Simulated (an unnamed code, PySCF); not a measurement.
Species: acetone, C₃H₆O, net charge 0, singlet state. 
Geometry from a B3LYP-D3(BJ)/def2-TZVP (unnamed code) optimisation:
```
C
O 1 1.2088
C 1 1.5128 2 121.80
H 3 1.0873 1 110.09 2 0.36
H 3 1.0930 4 109.79 1 -121.49
H 3 1.0930 4 109.75 5 -117.13
C 1 1.5128 2 121.80 3 180.00
H 7 1.0873 1 110.09 2 0.36
H 7 1.0930 8 109.79 1 -121.49
H 7 1.0930 8 109.75 9 -117.13
```
Charge 0, spin multiplicity 1.

Total electronic energies in hartree. Valence correlation only, unless marked. Spin-orbit coupling is left out. No relativistic terms. CBS marks a two-point X^-3 extrapolation of the correlation energy; Hartree-Fock from the larger set. [CCSD(T)-MP2]/basis is that difference in the basis named.

| level | program | energy (Eh) |
|---|---|---|
| HF/6-31G | unnamed code | -191.87459 |
| HF/cc-pVDZ | unnamed code | -191.97750 |
| HF/cc-pVTZ | unnamed code | -192.03408 |
| RI-HF/aug-cc-pVTZ | unnamed code | -192.03655 |
| RI-HF/aug-cc-pVQZ | unnamed code | -192.04847 |
| PBE/def2-TZVPD | unnamed code | -192.98875 |
| PBE-D3(BJ)/def2-TZVPD | unnamed code + dftd3 | -192.99469 |
| PBE-D4/def2-TZVPD | unnamed code + dftd4 | -192.99407 |
| PBE0/STO-3G | unnamed code | -190.47589 |
| PBE0/6-31G* | unnamed code | -192.92607 |
| BHLYP-D4/def2-TZVPD | unnamed code + dftd4 | -193.12284 |
| r2SCAN0/def2-TZVPD | unnamed code | -193.09532 |
| CAM-B3LYP-D3(BJ)/def2-TZVPD | unnamed code + dftd3 | -193.14342 |
| wB97M-V/def2-TZVPD | unnamed code | -193.14316 |
| MP2/6-31G* | unnamed code | -192.52331 |
| RI-MP2/aug-cc-pVQZ | unnamed code | -192.84482 |
| SCS-MP2/aug-cc-pVDZ | unnamed code | -192.60755 |
| SCS-MP2/cc-pVTZ | unnamed code | -192.77227 |
| CCSD/cc-pVDZ | unnamed code | -192.61700 |
| CCSD/cc-pVTZ | unnamed code | -192.80482 |
| CCSD(T)/6-31G | unnamed code | -192.31336 |
| CCSD(T)/cc-pVDZ | PySCF | -192.63670 |
| RI-MP2/CBS(cc-pVTZ,cc-pVQZ)+[CCSD(T)-MP2]/cc-pVTZ | unnamed code | -192.9367 |

Totals of different functionals don't rank their quality; only differences between species are comparable.
